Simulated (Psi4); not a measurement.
**C2H4O (SMILES CC=O): MP2/def2-TZVP (Cholesky decomposition, density fitting for correlation, cholesky tolerance 0.001, sweep point 6)**

Aim: the vertical singlet–triplet gap of C2H4O at MP2/def2-TZVP (Cholesky decomposition, density fitting for correlation, cholesky tolerance 0.001, sweep point 6), from 2 runs. 

Program for the calculation: Psi4 1.11.

2 further runs of the same task are left out: 2 set aside as unsound or not needed.

## (1) The structure to begin with

The species is C2H4O (7 atoms), meant as a singlet with charge 0. As SMILES, `CC=O`. Geometry: relaxed at GFN2-xTB.

Bond lengths: C1–C2 1.499 Å, C2–O3 1.198 Å, C1–H4 1.089 Å, C1–H5 1.089 Å, C1–H6 1.085 Å, C2–H7 1.108 Å. Angles: C1–C2–O3 124.8°, C1–C2–H7 114.6°, O3–C2–H7 120.6°, C2–C1–H4 108.9°, C2–C1–H5 109.3°, C2–C1–H6 111.9°, H4–C1–H5 107.0°, H4–C1–H6 109.7°, H5–C1–H6 110.0°.

## (2) A single-point energy at MP2/def2-TZVP (Cholesky decomposition, density fitting for correlation, cholesky tolerance 0.001, sweep point 6)

calc.in

```
memory 1.6 GB

molecule system {
  C     -0.96001867     0.62001914    -0.43140558
  C      1.27208804    -0.79311805     0.59053941
  O      2.28318600    -2.53563451    -0.44198804
  H     -2.54544219    -0.68009353    -0.61527593
  H     -0.52286832     1.30464802    -2.32200098
  H     -1.49110730     2.18873749     0.77643177
  H      1.96416244    -0.10455855     2.44369934
  units au
  symmetry c1
}

set globals {
  basis def2-TZVP
  puream true
  scf_type cd
  num_frozen_docc 3
  cholesky_tolerance 0.001
}

e, wfn = energy('mp2', return_wfn=True)
print_variables()
```

Run with:

```console
$ psi4 calc.in calc.out -n 1
```

calc.out:

```text
[...]
  Running in c1 symmetry.
[...]
  Nuclear repulsion =   70.053335441006951
[...]
  Multiplicity = 1
[...]
  Nalpha       = 12
  Nbeta        = 12
[...]
    Number of basis functions: 117
[...]
   @RHF iter   1:  -152.86297855398783   -6.80086e-01   4.09770e-03 ADIIS/DIIS
[...]
   @RHF iter  12:  -152.97776423542678   -4.49063e-12   3.92188e-09 DIIS
[...]
    Orbital Energies [Eh]
    ---------------------
    Doubly Occupied:
       1A    -20.556085     2A    -11.332809     3A    -11.238119
       4A     -1.400329     5A     -1.022381     6A     -0.801560
       7A     -0.677091     8A     -0.628689     9A     -0.607283
      10A     -0.564357    11A     -0.505530    12A     -0.424468
[...]
  @RHF Final Energy:  -152.97776423542678
   => Energetics <=
    Nuclear Repulsion Energy =             70.0533354410069506
    One-Electron Energy =                -346.5447937590764695
    Two-Electron Energy =                 123.5136940826427718
    Total Energy =                       -152.9777642354267755
[...]
 Multipole Moments:
 ------------------------------------------------------------------------------------
     Multipole            Electronic (a.u.)      Nuclear  (a.u.)        Total (a.u.)
 ------------------------------------------------------------------------------------
 L = 1.  Multiply by 2.5417464519 to convert [e a0] to [Debye]
 Dipole X            :          2.3045297           -2.9807422           -0.6762125
 Dipole Y            :         -2.1962811            3.1382027            0.9419216
 Dipole Z            :          0.0351368            0.3591991            0.3943359
 Magnitude           :                                                    1.2247369
[...]
```

Wall time 5.1 s (1 thread of Intel Xeon Platinum 8488C (Sapphire Rapids), shared host); peak memory 0.25 GiB.

## (3) The triplet

job.dat

```
memory 1.6 GB

molecule mol {
  0 3
  C     -0.96001867     0.62001914    -0.43140558
  C      1.27208804    -0.79311805     0.59053941
  O      2.28318600    -2.53563451    -0.44198804
  H     -2.54544219    -0.68009353    -0.61527593
  H     -0.52286832     1.30464802    -2.32200098
  H     -1.49110730     2.18873749     0.77643177
  H      1.96416244    -0.10455855     2.44369934
  units au
  symmetry c1
}

set basis def2-TZVP
set reference uhf
set puream true
set scf_type cd
set num_frozen_docc 3
set cholesky_tolerance 0.001
set maxiter 150

e, wfn = energy("mp2", return_wfn=True)
print_variables()
```

Run with:

```console
$ psi4 job.dat job.out -n 1
```

job.out:

```text
[...]
  Running in c1 symmetry.
[...]
  Nuclear repulsion =   70.053335441006951
[...]
  Multiplicity = 3
[...]
  Nalpha       = 13
  Nbeta        = 11
[...]
    Number of basis functions: 117
[...]
   @UHF iter   1:  -152.73661645942337   -5.53724e-01   3.35785e-03 ADIIS/DIIS
[...]
   @UHF iter  19:  -152.87037380613202   -1.51203e-11   9.41484e-09 DIIS
[...]
   @S^2 Observed:                2.019717207E+00
[...]
    Orbital Energies [Eh]
    ---------------------
    Alpha Occupied:
       1A    -20.651555     2A    -11.255674     3A    -11.236682
       4A     -1.513227     5A     -1.022356     6A     -0.841577
       7A     -0.754429     8A     -0.701791     9A     -0.680442
      10A     -0.571146    11A     -0.567853    12A     -0.494369
      13A     -0.274158
    Alpha Virtual:
      14A      0.150785    15A      0.182227    16A      0.220036
      17A      0.229658    18A      0.252166    19A      0.289027
      20A      0.331035    21A      0.334236    22A      0.361887
      23A      0.397125    24A      0.430780    25A      0.530339
[...]
  @UHF Final Energy:  -152.87037380613202
   => Energetics <=
    Nuclear Repulsion Energy =             70.0533354410069506
    One-Electron Energy =                -346.2283085753757632
    Two-Electron Energy =                 123.3045993282368045
    Total Energy =                       -152.8703738061320223
  UHF NO Occupations:
  HONO-2 :   11  A 1.9971311
  HONO-1 :   12  A 1.0000000
[...]
 Multipole Moments:
 ------------------------------------------------------------------------------------
     Multipole            Electronic (a.u.)      Nuclear  (a.u.)        Total (a.u.)
 ------------------------------------------------------------------------------------
 L = 1.  Multiply by 2.5417464519 to convert [e a0] to [Debye]
 Dipole X            :          2.7048385           -2.9807422           -0.2759037
 Dipole Y            :         -2.7263556            3.1382027            0.4118471
 Dipole Z            :         -0.1614762            0.3591991            0.1977229
 Magnitude           :                                                    0.5336996
[...]
```

It took 5.7 s on 1 thread of Intel Xeon Platinum 8488C (Sapphire Rapids), shared host; peak memory 0.26 GiB.

## (4) What came out

At MP2/def2-TZVP (Cholesky decomposition, density fitting for correlation, cholesky tolerance 0.001, sweep point 6), 3 core orbitals frozen:

| quantity | value |
| --- | --- |
| singlet: total energy | -153.53142 Eh |
| singlet: HOMO energy (Hartree–Fock orbitals) | -11.55 eV |
| singlet: LUMO energy (Hartree–Fock orbitals) | 3.43 eV |
| singlet: HOMO–LUMO gap (Hartree–Fock orbitals) | 14.98 eV |
| singlet: correlation energy (3 core orbitals frozen) | -553.7 mEh |
| triplet: total energy | -153.37131 Eh |
| triplet: HOMO energy (Hartree–Fock orbitals) (highest over α and β) | -7.46 eV |
| triplet: LUMO energy (Hartree–Fock orbitals) (lowest over α and β) | 1.55 eV |
| triplet: correlation energy (3 core orbitals frozen) | -500.9 mEh |
| triplet: ⟨S²⟩ of the reference determinant | 2.020 |
| vertical energy of the triplet above the singlet | 4.357 eV |

At this shape the triplet lies 4.36 eV (100 kcal/mol) above the singlet.
